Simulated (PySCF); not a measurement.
# One shape, several levels: HBS (hydrogen boron sulfide)

Wanted: a comparison of 4 runs (B3LYP/STO-6G, PBE/STO-6G, CCSDT(Q)/STO-6G, CCSD(T)/STO-6G) of HBS (hydrogen boron sulfide). The job is set up through a Python script.

Program for the calculation: PySCF 2.14.0.

9 further runs of the same task are left out: 9 set aside as unsound or not needed.

### Step 1. The molecule

HBS has 3 atoms, charge 0, and is taken as a singlet. SMILES: `B=S`. The B1–H3 distance was set to 1.410 Å, away from the relaxed value.

Bond lengths: B1–S2 1.598 Å. A long bond or contact: B1–H3 1.410 Å.

### Step 2. A single-point energy at B3LYP/STO-6G (run 1)

Input file run.py:

```python
from pyscf import gto, dft

mol = gto.M(
    atom=[
    ('B', (0.025698, 0.009140, -0.089964)),
    ('S', (0.463528, 0.171340, -1.618004)),
    ('H', (-0.360510, -0.133080, 1.258530)),
],
    spin=0,
    max_memory=1860,
    basis='sto-6g',
    verbose=3,
)

mf = dft.RKS(mol, xc='b3lyp')
mf.grids.level = 5
mf.conv_tol = 1e-10
mf.kernel()
if not mf.converged:
    mf = mf.newton().run(mf.mo_coeff, mf.mo_occ)

energy = mf.e_tot
print('E(%s) = %.9f' % ('B3LYP', energy))
```

Command:

```sh
$ OMP_NUM_THREADS=1 python run.py
```

What it wrote:

```text
converged SCF energy = -422.169597036006
E(B3LYP) = -422.169597036
```

Run time: 2 s. Hardware: 1 thread of Arm Neoverse V1, shared host; peak memory 0.17 GiB.

### Step 3. The energy at PBE/STO-6G (run 2)

Input file job.py:

```python
from pyscf import gto, dft

mol = gto.M(
    atom=[
    ('B', (0.025698, 0.009140, -0.089964)),
    ('S', (0.463528, 0.171340, -1.618004)),
    ('H', (-0.360510, -0.133080, 1.258530)),
],
    max_memory=1860,
    basis='sto-6g',
    verbose=3,
    charge=0,
)

myscf = dft.RKS(mol, xc='pbe')
myscf.grids.level = 5
myscf.conv_tol = 1e-10
myscf.kernel()
if not myscf.converged:
    myscf = myscf.newton().run(myscf.mo_coeff, myscf.mo_occ)

e_final = myscf.e_tot
print('E(%s) = %.9f' % ('PBE', e_final))
```

Command:

```sh
$ OMP_NUM_THREADS=1 python job.py
```

What it wrote:

```text
converged SCF energy = -421.945057955317
E(PBE) = -421.945057955
```

It took 2 s on 1 thread of Arm Neoverse V1, shared host; peak memory 0.17 GiB.

Run 3 isn't shown in full; the table further down has it.

### Step 4. A single-point energy at CCSD(T)/STO-6G (run 4)

Input file run.py:

```python
from pyscf import gto, cc

mol = gto.M(
    atom=[
    ('B', (0.025698, 0.009140, -0.089964)),
    ('S', (0.463528, 0.171340, -1.618004)),
    ('H', (-0.360510, -0.133080, 1.258530)),
],
    max_memory=1860,
    spin=0,
    verbose=3,
    basis='sto-6g',
)

myscf = mol.RHF()
myscf.conv_tol = 1e-10
myscf.kernel()
if not myscf.converged:
    myscf = myscf.newton().run(myscf.mo_coeff, myscf.mo_occ)

mycc = cc.CCSD(myscf, frozen=6)
mycc.kernel()
e_t = mycc.ccsd_t()
e_final = mycc.e_tot + e_t
print('Final energy', e_final)
```

Command:

```sh
$ OMP_NUM_THREADS=1 python run.py
```

What it wrote:

```text
converged SCF energy = -421.329658616542
E(CCSD) = -421.4519345958822  E_corr = -0.1222759793397107
CCSD(T) correction = -0.00669296296979438
Final energy -421.45862755885196
```

Run time: 0.99 s. Hardware: 1 thread of Arm Neoverse V1, shared host; peak memory 0.12 GiB.

### Step 5. All runs side by side

| run | level | integration grid | frozen core orbitals | energy (Eh) | dipole moment (D) of the reference | HOMO energy (eV) | LUMO energy (eV) | wall time |
| --- | --- | --- | --- | --- | --- | --- | --- | --- |
| 1 | B3LYP/STO-6G | 5 | – | -422.169597 | 0.27 | -5.39 | 2.86 | 2 s |
| 2 | PBE/STO-6G | 5 | – | -421.945058 | 0.12 | -4.50 | 1.97 | 2 s |
| 3 | CCSDT(Q)/STO-6G | – | 6 | -421.459254 | 1.02 | -7.95 | 7.78 | 1.1 s |
| 4 | CCSD(T)/STO-6G | – | 6 | -421.458628 | 1.02 | -7.95 | 7.78 | 0.99 s |

### Step 6. What came out

| quantity | value |
| --- | --- |
| run 4: total energy | -421.45863 Eh |
| run 4: dipole moment (Hartree–Fock density) | 1.02 D |
| run 4: HOMO energy (Hartree–Fock orbitals) | -7.95 eV |
| run 4: LUMO energy (Hartree–Fock orbitals) | 7.78 eV |
| run 4: HOMO–LUMO gap (Hartree–Fock orbitals) | 15.74 eV |
| run 4: correlation energy (6 core orbitals frozen) | -129.0 mEh |
| run 4: (T) correction | -6.69 mEh |
| run 4: T1 diagnostic | 0.032 |

Totals of different functionals can't be ranked against each other. In run 4 the T1 diagnostic is large, so a single reference may not serve. In runs 1, 2, 3, 4 the basis is minimal, so the values are rough. All runs together took 6.1 s, the longest 2 s.
